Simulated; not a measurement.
System: rock-salt RbI. Method: PBE (PAW).

A relaxed, unreconstructed slab of the (110) face has 16 atoms, two equal faces of 39.538 Å² each and an energy of -86265.5942 eV. A bulk cell of 4 atoms with the same orientation and in-plane k mesh has -21566.5909 eV. Energies are extrapolated to zero smearing.

Numerical settings: plane-wave cutoff 500 eV, 4×6×1 k mesh (along the axes of the cell as run), gaussian smearing 0.02 eV, scalar-relativistic PAW data made under PBE.

Worked out: γ = (E_slab − N E_bulk per atom)/2A = [-86265.5942 − 16 × (-21566.5909/4)]/(2 × 39.538) = 0.0097 eV/Å². With 16.022 J/m² per eV/Å² this is 0.16 J/m², or 0.38 eV per surface cell and face.

The program is a quantum-chemistry and plane-wave code.
